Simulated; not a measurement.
**C2H5N: nudged elastic band for an internal rotation, by script**

The task is a nudged elastic band for an internal rotation, for C2H5N. SMILES: C/C=N/[H].

All numbers are computed with the Python package of the program. Level of theory: B3LYP/6-31G*.

### 1 The system

Bond lengths: C1–C2 1.495 Å, C2–N3 1.290 Å, N3–H4 1.027 Å, C1–H5 1.093 Å, C1–H6 1.093 Å, C1–H7 1.093 Å, C2–H8 1.103 Å. Angles: C1–C2–N3 121.4°, C1–C2–H8 117.6°, N3–C2–H8 121.1°, C2–C1–H5 111.0°, C2–C1–H6 108.9°, C2–C1–H7 108.9°, H5–C1–H6 109.7°, H5–C1–H7 109.7°, H6–C1–H7 108.7°, C2–N3–H4 110.0°.

No structure file is read: the coordinates are typed or built in the script.

### 2 The code

Input file neb_c2h5n.py:

```python
# -*- coding: utf-8 -*-
'''Path and barrier for turning a threefold group of C2H5N.'''

import dft as az
import numpy as np

BASIS = '6-31G*'
FUNCTIONAL = 'b3lyp'

mol = (
    az.Crystal.molecule()
    .atom('C', (-0.9676, 0.0226, -0.1194))
    .atom('C', (0.4903, 0.1193, 0.1961))
    .atom('N', (1.3609, -0.6023, -0.4238))
    .atom('H', (2.3027, -0.3961, -0.071))
    .atom('H', (-1.15, -0.7116, -0.9078))
    .atom('H', (-1.5069, -0.2678, 0.7858))
    .atom('H', (-1.3259, 1.004, -0.4403))
    .atom('H', (0.7964, 0.8318, 0.9803))
)

job = (
    mol.calculation()
    .basis(gaussian=BASIS)  # atom-centred Gaussian functions
    .functional(FUNCTIONAL)
)
symbols = [site.symbol for site in mol.cartesian_sites]
start = np.array([site.position_ang for site in mol.cartesian_sites], dtype=float)
rep = job.relax(force_tolerance=0.005).run(threads=1, pin='off').report
end = np.array(rep['positions_ang'])

# a third of a turn moves each of the three like atoms to the place of the next
first, second, third = [4, 5, 6]
turned = end.copy()
turned[[first, second, third]] = end[[second, third, first]]
listed = lambda xyz: [{'symbol': s, 'position_ang': p.tolist()} for s, p in zip(symbols, xyz)]
deck = job.input().to_dict()
deck['crystal']['atoms'] = listed(end)
deck['neb'] = {'final_atoms': listed(turned), 'images': 5, 'initial_path': 'idpp', 'f_tol': 0.03, 'max_iterations': 40}
rounds = []
band = az.Session.from_dict(deck).plan().execute(on_event=lambda e: rounds.append(e['data']) if e['event'] == 'neb_iteration' else None)
for each in rounds:
    print(f'round {each["iteration"]:2d}  largest band force {each["band_force_max_ev_ang"]:.4f} eV/A')
images = rounds[-1]['images']
for image in images:
    print(f's = {image["path_coordinate_ang"]:6.3f} A   {(image["lagrangian_ev"] - images[0]["lagrangian_ev"]):8.3f} eV')
```

### 3 Launch

On the command line:

```console
python neb_c2h5n.py
```

The program printed:

```text
round  1  largest band force 1.1251 eV/A
round  2  largest band force 0.4893 eV/A
round  3  largest band force 0.3871 eV/A
round  4  largest band force 0.0368 eV/A
round  5  largest band force 0.0179 eV/A
s =  0.000 A      0.000 eV
s =  0.414 A      0.019 eV
s =  0.827 A      0.058 eV
s =  1.241 A      0.078 eV
s =  1.655 A      0.058 eV
s =  2.069 A      0.019 eV
s =  2.483 A      0.000 eV
```

Run time: 85 s. Hardware: 1 thread of Arm Neoverse V1, shared host; peak memory 0.18 GiB.

### 4 The runs side by side

The 2 runs, in the order started:

```tsv
run	kind of run	energy from run 1 (eV)	SCF cycles in all	CPU time (s)
1	relaxation	0.0000	50	9.6
2	band (NEB)	0.0778	488	74
```

### 5 How the relaxation of run 1 went

Relaxation path:

| step | E - E(step 1) (eV) | largest force component (eV/Å) |
| --- | --- | --- |
| 1 | 0.0000 | 1.1687 |
| 2 | -0.0188 | 0.3911 |
| 3 | -0.0208 | 0.0293 |
| 4 | -0.0209 | 0.0113 |
| 5 | -0.0209 | 0.0108 |
| 6 | -0.0209 | 0.0005 |

Step 1 is the start.

Before: Bond lengths: C1–C2 1.495 Å, C2–N3 1.290 Å, N3–H4 1.027 Å, C1–H5 1.093 Å, C1–H6 1.093 Å, C1–H7 1.093 Å, C2–H8 1.103 Å. Angles: C1–C2–N3 121.4°, C1–C2–H8 117.6°, N3–C2–H8 121.1°, C2–C1–H5 111.0°, C2–C1–H6 108.9°, C2–C1–H7 108.9°, H5–C1–H6 109.7°, H5–C1–H7 109.7°, H6–C1–H7 108.7°, C2–N3–H4 110.0°.

After: Bond lengths: C1–C2 1.501 Å, C2–N3 1.274 Å, N3–H4 1.026 Å, C1–H5 1.093 Å, C1–H6 1.098 Å, C1–H7 1.098 Å, C2–H8 1.102 Å. Angles: C1–C2–N3 121.5°, C1–C2–H8 115.2°, N3–C2–H8 123.2°, C2–C1–H5 110.1°, C2–C1–H6 110.6°, C2–C1–H7 110.6°, H5–C1–H6 109.4°, H5–C1–H7 109.4°, H6–C1–H7 106.8°, C2–N3–H4 110.3°.

### 6 Images of the final band

```tsv
image	path of all atoms (Å)	energy from image 0 (eV)	atom 8: x y z (Å)
0	0.000	0.0000	0.781 0.834 0.981
1	0.414	0.0187	0.760 0.631 1.141
2	0.827	0.0577	0.762 0.388 1.255
3	1.241	0.0778	0.774 0.122 1.307
4	1.655	0.0577	0.790 -0.149 1.288
5	2.069	0.0187	0.815 -0.402 1.205
6	2.483	0.0000	0.841 -0.700 1.035
```

### 7 What came out

```
                             quantity        value
                        runs compared            2
     moves of the relaxation of run 1            5
               energy gained in run 1     0.021 eV
last largest force component of run 1  0.0005 eV/Å
                     barrier forwards     0.078 eV
                    barrier backwards     0.078 eV
                           end to end     0.000 eV
                      band iterations            5
```

In words: The dearest, run 2 (band (NEB)), took some 7.7 times as long as run 1 (relaxation). Run 1: The relaxation took 5 moves; the largest shift is 0.019 Å. The highest image, number 3, lies 0.078 eV above the start, about 3.0 times kT at 300 K. The energies are electronic: no zero-point or thermal terms, and the basis set is short of its limit. b3lyp holds the VWN-RPA fit, as in Gaussian; the form of ORCA and Turbomole is b3lyp5.
